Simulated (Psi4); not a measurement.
**B3LYP/6-311+G(d,p) (sweep point 6) run of CHP (methylidynephosphane)**

What is the vertical electron affinity of CHP (methylidynephosphane) at B3LYP/6-311+G** (sweep point 6)? 

The calculation is run with Psi4 1.11.

4 further runs of the same task are left out: 4 set aside as unsound or not needed.

## (1) The molecule

CHP has 3 atoms, charge 0, and is taken as a singlet. SMILES: `C#P`. Geometry: relaxed at GFN2-xTB.

Bond lengths: C1–P2 1.547 Å, C1–H3 1.056 Å. Angles: P2–C1–H3 179.7°.

## (2) The energy at B3LYP/6-311+G(d,p) (sweep point 6)

File chp.in:

```
memory 1600 MB

molecule mol {
  0 1
  C     -0.137100     0.059840    -0.066440
  P      1.149220    -0.512680     0.574210
  H     -1.012120     0.452840    -0.507770
  units angstrom
  symmetry c1
}

set globals {
  puream true
  scf_type pk
  dft_radial_points 99
  dft_spherical_points 590
}

e_tot, wfn = energy("b3lyp/6-311+G**", return_wfn=True)
```

Launch:

```bash
psi4 chp.in chp.out -n 1
```

chp.out:

```text
Psi4 1.11 release

   => Loading Basis Set <=

    Name: 6-311+G**
    Role: ORBITAL
    Keyword: BASIS

         ---------------------------------------------------------
                                   SCF
                              RKS Reference
                        1 Threads,   1525 MiB Core
         ---------------------------------------------------------

  ==> Geometry <==

    Molecular point group: c1
    Full point group: Cs

    Geometry (in Angstrom), charge = 0, multiplicity = 1:

       Center              X                  Y                   Z               Mass
    ------------   -----------------  -----------------  -----------------  -----------------
         C            0.584046131577     0.890790490798    -0.000000000000    12.000000000000
         P           -0.264267812889    -0.402729577436     0.000000000000    30.973761998420
         H            1.167677646131     1.770708341805    -0.000000000000     1.007825032230

  Running in c1 symmetry.

  Rotational constants: A = 695311.22979  B =      0.66536  C =      0.66536 [cm^-1]
  Rotational constants: A = 20844906265.38886  B =  19946.86068  C =  19946.84160 [MHz]
  Nuclear repulsion =   36.845191637469398

  Charge       = 0
  Multiplicity = 1
  Electrons    = 22
  Nalpha       = 11
  Nbeta        = 11

  ==> Algorithm <==

  SCF Algorithm Type is PK.
  DIIS enabled.
  MOM disabled.
  Fractional occupation disabled.
  Guess Type is SAD.
  Energy threshold   = 1.00e-06
  Density threshold  = 1.00e-06
  Integral threshold = 1.00e-12

  ==> Primary Basis <==

  Basis Set: 6-311+G**
    Blend: 6-311+G**
    Number of shells: 28
    Number of basis functions: 58
    Number of Cartesian functions: 60
    Spherical Harmonics?: true
    Max angular momentum: 2

  ==> DFT Potential <==

   => LibXC <=

    Version 7.1.2

   => Composite Functional: B3LYP <=

    B3LYP Hyb-GGA Exchange-Correlation Functional

    Deriv               =              1
    GGA                 =           TRUE
    Meta                =          FALSE

    Exchange Hybrid     =           TRUE
    MP2 Hybrid          =          FALSE

   => Exchange Functionals <=

    0.0800   Slater exchange
    0.7200         Becke 88

   => Exact (HF) Exchange <=

    0.2000               HF

   => Correlation Functionals <=

    0.1900   Vosko, Wilk & Nusair (VWN5_RPA)
    0.8100   Lee, Yang & Parr

   => LibXC Density Thresholds  <==

    XC_HYB_GGA_XC_B3LYP:  1.00E-15

   => Molecular Quadrature <=

    Radial Scheme          =       TREUTLER
    Pruning Scheme         =           NONE
    Nuclear Scheme         =       TREUTLER

    Blocking Scheme        =         OCTREE
    BS radius alpha        =              1
    Pruning alpha          =              1
    Radial Points          =             99
    Spherical Points       =            590
    Total Points           =         170522
    Total Blocks           =           1341
    Max Points             =            256
    Max Functions          =             58
    Weights Tolerance      =       1.00E-15

  ==> Integral Setup <==

  Using in-core PK algorithm.
   Calculation information:
      Number of atoms:                   3
      Number of AO shells:              28
      Number of primitives:             50
      Number of atomic orbitals:        60
      Number of basis functions:        58

      Integral cutoff                 1.00e-12
      Number of threads:                 1

  Performing in-core PK
  Using 2929232 doubles for integral storage.
  We computed 81326 shell quartets total.
  Whereas there are 82621 unique shell quartets.

  ==> DiskJK: Disk-Based J/K Matrices <==

    J tasked:                  Yes
    K tasked:                  Yes
    wK tasked:                  No
    Memory [MiB]:              898
    Schwarz Cutoff:          1E-12

  Cached 100.0% of DFT collocation blocks in 0.240 [GiB].

  Minimum eigenvalue in the overlap matrix is 1.5214018005E-03.
  Reciprocal condition number of the overlap matrix is 2.7599300258E-04.
    Using symmetric orthogonalization.

  ==> Pre-Iterations <==

  SCF Guess: Superposition of Atomic Densities via on-the-fly atomic UHF (no occupation information).

   -------------------------
    Irrep   Nso     Nmo
   -------------------------
     A         58      58
   -------------------------
    Total      58      58
   -------------------------

  ==> Iterations <==

                        Total Energy        Delta E     RMS |[F,P]|

   @RKS iter SAD:  -379.53730425806913   -3.79537e+02   0.00000e+00
   @RKS iter   1:  -379.63708154275798   -9.97773e-02   1.54550e-02 DIIS/ADIIS
   @RKS iter   2:  -378.48530897021931    1.15177e+00   2.29302e-02 DIIS/ADIIS
   @RKS iter   3:  -379.98676332192309   -1.50145e+00   4.79004e-03 DIIS/ADIIS
   @RKS iter   4:  -380.02636541508116   -3.96021e-02   2.04548e-03 DIIS/ADIIS
   @RKS iter   5:  -380.03342224116966   -7.05683e-03   2.46106e-04 DIIS/ADIIS
   @RKS iter   6:  -380.03351524111929   -9.29999e-05   8.68671e-05 DIIS
   @RKS iter   7:  -380.03353049856509   -1.52574e-05   1.73107e-05 DIIS
   @RKS iter   8:  -380.03353100800632   -5.09441e-07   5.05449e-06 DIIS
   @RKS iter   9:  -380.03353106400948   -5.60032e-08   2.96586e-07 DIIS
  Energy and wave function converged.

  ==> Post-Iterations <==

   Electrons on quadrature grid:
      Ntotal   =   21.9999999989 ; deviation = -1.138e-09

    Orbital Energies [Eh]
    ---------------------

    Doubly Occupied:

       1A    -77.057463     2A    -10.210882     3A     -6.556372
       4A     -4.716742     5A     -4.716742     6A     -4.714300
       7A     -0.723777     8A     -0.553885     9A     -0.368626
      10A     -0.290896    11A     -0.290895

    Virtual:

      12A     -0.062532    13A     -0.062530    14A      0.005542
      15A      0.025503    16A      0.046117    17A      0.046118
      18A      0.058289    19A      0.105070    20A      0.105071
      21A      0.120964    22A      0.149420    23A      0.203959
      24A      0.297045    25A      0.297045    26A      0.357463
      27A      0.492125    28A      0.574764    29A      0.574764
      30A      0.655484    31A      0.665413    32A      0.665413
      33A      0.678375    34A      0.678945    35A      0.685688
      36A      0.814873    37A      1.170465    38A      1.287676
      39A      1.287707    40A      1.336415    41A      1.336415
      42A      1.549513    43A      1.549514    44A      1.635947
      45A      1.911818    46A      2.010659    47A      2.010707
      48A      2.612934    49A      2.734977    50A      2.734980
      51A      3.000063    52A      3.357274    53A      6.946962
      54A     13.819340    55A     13.819341    56A     14.138614
      57A     23.750125    58A    163.092127

    Final Occupation by Irrep:
              A
    DOCC [    11 ]
    NA   [    11 ]
    NB   [    11 ]

  @RKS Final Energy:  -380.03353106400948

   => Energetics <=

    Nuclear Repulsion Energy =             36.8451916374693980
    One-Electron Energy =                -596.6859464199985723
    Two-Electron Energy =                 203.1706579058566717
    DFT Exchange-Correlation Energy =     -23.3634341873369387
    Empirical Dispersion Energy =           0.0000000000000000
    VV10 Nonlocal Energy =                  0.0000000000000000
    Total Energy =                       -380.0335310640094804

Computation Completed

Properties will be evaluated at   0.000000,   0.000000,   0.000000 [a0]

Properties computed using the SCF density matrix

 Multipole Moments:

 ------------------------------------------------------------------------------------
     Multipole            Electronic (a.u.)      Nuclear  (a.u.)        Total (a.u.)
 ------------------------------------------------------------------------------------

 L = 1.  Multiply by 2.5417464519 to convert [e a0] to [Debye]
 Dipole X            :         -1.2609225            1.3378075            0.0768850
 Dipole Y            :         -1.9186705            2.0305251            0.1118546
 Dipole Z            :         -0.0000000           -0.0000000           -0.0000000
 Magnitude           :                                                    0.1357305

 ------------------------------------------------------------------------------------

	total time  =          3 seconds =       0.05 minutes

    Psi4 run time: 0:00:03.05
```

It took 4.5 s on 1 thread of Intel Xeon 6975P-C (Granite Rapids), shared host; peak memory 0.48 GiB.

## (3) The doublet anion

File job.dat:

```
memory 1.6 GB

molecule m {
  -1 2
  C     -0.137100     0.059840    -0.066440
  P      1.149220    -0.512680     0.574210
  H     -1.012120     0.452840    -0.507770
  units angstrom
  symmetry c1
}

set {
  reference uks
  puream true
  scf_type pk
  dft_radial_points 99
  dft_spherical_points 590
  maxiter 150
}

energy("b3lyp/6-311+G**")
```

Launch:

```bash
psi4 -i job.dat -o job.out -n 1
```

job.out:

```text
Psi4 1.11 release

   => Loading Basis Set <=

    Name: 6-311+G**
    Role: ORBITAL
    Keyword: BASIS

         ---------------------------------------------------------
                                   SCF
                              UKS Reference
                        1 Threads,   1525 MiB Core
         ---------------------------------------------------------

  ==> Geometry <==

    Molecular point group: c1
    Full point group: Cs

    Geometry (in Angstrom), charge = -1, multiplicity = 2:

       Center              X                  Y                   Z               Mass
    ------------   -----------------  -----------------  -----------------  -----------------
         C            0.584046131577     0.890790490798    -0.000000000000    12.000000000000
         P           -0.264267812889    -0.402729577436     0.000000000000    30.973761998420
         H            1.167677646131     1.770708341805    -0.000000000000     1.007825032230

  Running in c1 symmetry.

  Rotational constants: A = 695311.22979  B =      0.66536  C =      0.66536 [cm^-1]
  Rotational constants: A = 20844906265.38886  B =  19946.86068  C =  19946.84160 [MHz]
  Nuclear repulsion =   36.845191637469398

  Charge       = -1
  Multiplicity = 2
  Electrons    = 23
  Nalpha       = 12
  Nbeta        = 11

  ==> Algorithm <==

  SCF Algorithm Type is PK.
  DIIS enabled.
  MOM disabled.
  Fractional occupation disabled.
  Guess Type is SAD.
  Energy threshold   = 1.00e-06
  Density threshold  = 1.00e-06
  Integral threshold = 1.00e-12

  ==> Primary Basis <==

  Basis Set: 6-311+G**
    Blend: 6-311+G**
    Number of shells: 28
    Number of basis functions: 58
    Number of Cartesian functions: 60
    Spherical Harmonics?: true
    Max angular momentum: 2

  ==> DFT Potential <==

   => LibXC <=

    Version 7.1.2

   => Composite Functional: B3LYP <=

    B3LYP Hyb-GGA Exchange-Correlation Functional

    Deriv               =              1
    GGA                 =           TRUE
    Meta                =          FALSE

    Exchange Hybrid     =           TRUE
    MP2 Hybrid          =          FALSE

   => Exchange Functionals <=

    0.0800   Slater exchange
    0.7200         Becke 88

   => Exact (HF) Exchange <=

    0.2000               HF

   => Correlation Functionals <=

    0.1900   Vosko, Wilk & Nusair (VWN5_RPA)
    0.8100   Lee, Yang & Parr

   => LibXC Density Thresholds  <==

    XC_HYB_GGA_XC_B3LYP:  1.00E-15

   => Molecular Quadrature <=

    Radial Scheme          =       TREUTLER
    Pruning Scheme         =           NONE
    Nuclear Scheme         =       TREUTLER

    Blocking Scheme        =         OCTREE
    BS radius alpha        =              1
    Pruning alpha          =              1
    Radial Points          =             99
    Spherical Points       =            590
    Total Points           =         170522
    Total Blocks           =           1341
    Max Points             =            256
    Max Functions          =             58
    Weights Tolerance      =       1.00E-15

  ==> Integral Setup <==

  Using in-core PK algorithm.
   Calculation information:
      Number of atoms:                   3
      Number of AO shells:              28
      Number of primitives:             50
      Number of atomic orbitals:        60
      Number of basis functions:        58

      Integral cutoff                 1.00e-12
      Number of threads:                 1

  Performing in-core PK
  Using 2929232 doubles for integral storage.
  We computed 81326 shell quartets total.
  Whereas there are 82621 unique shell quartets.

  ==> DiskJK: Disk-Based J/K Matrices <==

    J tasked:                  Yes
    K tasked:                  Yes
    wK tasked:                  No
    Memory [MiB]:              898
    Schwarz Cutoff:          1E-12

  Cached 100.0% of DFT collocation blocks in 0.240 [GiB].

  Minimum eigenvalue in the overlap matrix is 1.5214018005E-03.
  Reciprocal condition number of the overlap matrix is 2.7599300258E-04.
    Using symmetric orthogonalization.

  ==> Pre-Iterations <==

  SCF Guess: Superposition of Atomic Densities via on-the-fly atomic UHF (no occupation information).

   -------------------------
    Irrep   Nso     Nmo
   -------------------------
     A         58      58
   -------------------------
    Total      58      58
   -------------------------

  ==> Iterations <==

                        Total Energy        Delta E     RMS |[F,P]|

   @UKS iter SAD:  -379.53730425806913   -3.79537e+02   0.00000e+00
   @UKS iter   1:  -379.45790158471789    7.94027e-02   1.76973e-02 DIIS/ADIIS
   @UKS iter   2:  -377.49766016092195    1.96024e+00   2.68602e-02 DIIS/ADIIS
   @UKS iter   3:  -379.97955214103678   -2.48189e+00   3.33405e-03 DIIS/ADIIS
   @UKS iter   4:  -379.99688395417149   -1.73318e-02   2.92226e-03 DIIS/ADIIS
   @UKS iter   5:  -380.01332093690036   -1.64370e-02   9.02910e-04 DIIS/ADIIS
   @UKS iter   6:  -380.01506105686167   -1.74012e-03   2.84494e-04 DIIS/ADIIS
   @UKS iter   7:  -380.01535056021771   -2.89503e-04   3.96034e-05 DIIS
   @UKS iter   8:  -380.01537791253566   -2.73523e-05   2.47915e-05 DIIS
   @UKS iter   9:  -380.01538622845038   -8.31591e-06   8.70934e-06 DIIS
   @UKS iter  10:  -380.01538731328918   -1.08484e-06   2.94096e-06 DIIS
   @UKS iter  11:  -380.01538748736687   -1.74078e-07   1.06631e-06 DIIS
   @UKS iter  12:  -380.01538750040402   -1.30372e-08   2.83646e-07 DIIS
  Energy and wave function converged.

  ==> Post-Iterations <==

   Electrons on quadrature grid:
      Nalpha   =   12.0000001758 ; deviation = 1.758e-07
      Nbeta    =   10.9999999906 ; deviation = -9.384e-09
      Ntotal   =   23.0000001664 ; deviation = 1.664e-07

   @Spin Contamination Metric:   3.386687265E-03
   @S^2 Expected:                7.500000000E-01
   @S^2 Observed:                7.533866873E-01
   @S   Expected:                5.000000000E-01
   @S   Observed:                5.000000000E-01

    Orbital Energies [Eh]
    ---------------------

    Alpha Occupied:

       1A    -76.813349     2A     -9.960231     3A     -6.311974
       4A     -4.473382     5A     -4.471642     6A     -4.470744
       7A     -0.493978     8A     -0.328229     9A     -0.140763
      10A     -0.076527    11A     -0.067259    12A      0.091517

    Alpha Virtual:

      13A      0.136637    14A      0.142235    15A      0.159428
      16A      0.172529    17A      0.178443    18A      0.200875
      19A      0.241625    20A      0.251079    21A      0.293220
      22A      0.314880    23A      0.365056    24A      0.476408
      25A      0.476616    26A      0.551564    27A      0.691056
      28A      0.769159    29A      0.775302    30A      0.862457
      31A      0.876110    32A      0.900832    33A      0.901373
      34A      0.909884    35A      0.911876    36A      1.020182
      37A      1.399317    38A      1.508295    39A      1.508879
      40A      1.559028    41A      1.560203    42A      1.773884
      43A      1.777175    44A      1.862852    45A      2.129863
      46A      2.232587    47A      2.233098    48A      2.822688
      49A      2.960052    50A      2.966728    51A      3.227206
      52A      3.587308    53A      7.188239    54A     14.061107
      55A     14.062525    56A     14.380933    57A     23.998616
      58A    163.336018

    Beta Occupied:

       1A    -76.812429     2A     -9.953717     3A     -6.311122
       4A     -4.473151     5A     -4.470453     6A     -4.468073
       7A     -0.481360     8A     -0.318428     9A     -0.128178
      10A     -0.062388    11A     -0.044635

    Beta Virtual:

      12A      0.138042    13A      0.147046    14A      0.157125
      15A      0.161698    16A      0.177899    17A      0.182440
      18A      0.201686    19A      0.252878    20A      0.259920
      21A      0.295153    22A      0.318894    23A      0.367987
      24A      0.476962    25A      0.487251    26A      0.556583
      27A      0.693688    28A      0.780620    29A      0.794938
      30A      0.868922    31A      0.882224    32A      0.913006
      33A      0.913216    34A      0.913472    35A      0.927774
      36A      1.027608    37A      1.407404    38A      1.509622
      39A      1.520667    40A      1.586309    41A      1.586413
      42A      1.774850    43A      1.789188    44A      1.866331
      45A      2.133769    46A      2.236047    47A      2.249659
      48A      2.824967    49A      2.973769    50A      2.991743
      51A      3.232508    52A      3.594350    53A      7.190167
      54A     14.061533    55A     14.067638    56A     14.381626
      57A     24.005776    58A    163.336864

    Final Occupation by Irrep:
              A
    DOCC [    11 ]
    SOCC [     1 ]
    NA   [    12 ]
    NB   [    11 ]

  @UKS Final Energy:  -380.01538750040402

   => Energetics <=

    Nuclear Repulsion Energy =             36.8451916374693980
    One-Electron Energy =                -601.8872496541277997
    Two-Electron Energy =                 208.5630661825670131
    DFT Exchange-Correlation Energy =     -23.5363956663126643
    Empirical Dispersion Energy =           0.0000000000000000
    VV10 Nonlocal Energy =                  0.0000000000000000
    Total Energy =                       -380.0153875004040742

  UHF NO Occupations:
  HONO-2 :   10  A 1.9997557
  HONO-1 :   11  A 1.9989065
  HONO-0 :   12  A 1.0000000
  LUNO+0 :   13  A 0.0010935
  LUNO+1 :   14  A 0.0002443
  LUNO+2 :   15  A 0.0002194
  LUNO+3 :   16  A 0.0001149

Computation Completed

Properties will be evaluated at   0.000000,   0.000000,   0.000000 [a0]

Properties computed using the SCF density matrix

 Multipole Moments:

 ------------------------------------------------------------------------------------
     Multipole            Electronic (a.u.)      Nuclear  (a.u.)        Total (a.u.)
 ------------------------------------------------------------------------------------

 L = 1.  Multiply by 2.5417464519 to convert [e a0] to [Debye]
 Dipole X            :         -1.0724050            1.3378075            0.2654025
 Dipole Y            :         -1.6166746            2.0305251            0.4138505
 Dipole Z            :         -0.0000000           -0.0000000           -0.0000000
 Magnitude           :                                                    0.4916409

 ------------------------------------------------------------------------------------

	total time  =          6 seconds =       0.10 minutes

    Psi4 run time: 0:00:05.66
```

Wall time 7.2 s (1 thread of Intel Xeon 6975P-C (Granite Rapids), shared host); peak memory 0.48 GiB.

## (4) What came out

Level: B3LYP/6-311+G** (sweep point 6).

| quantity | value |
| --- | --- |
| singlet CHP: total energy | -380.03353 Eh |
| singlet CHP: dipole moment | 0.34 D |
| singlet CHP: HOMO energy | -7.92 eV |
| singlet CHP: LUMO energy | -1.70 eV |
| singlet CHP: HOMO–LUMO gap | 6.21 eV |
| doublet anion: total energy | -380.01539 Eh |
| doublet anion: HOMO energy (highest over α and β) | 2.49 eV |
| doublet anion: LUMO energy (lowest over α and β) | 3.72 eV |
| doublet anion: ⟨S²⟩ | 0.753 |
| vertical electron affinity (to the doublet anion) | -0.494 eV |

In words: The anion lies 0.49 eV (11.4 kcal/mol) above the neutral: the electron isn't bound at this level, and such a value depends on the basis. The HOMO (doublet anion) lies at positive energy, 2.49 eV; only total energies tell whether the electron is bound.
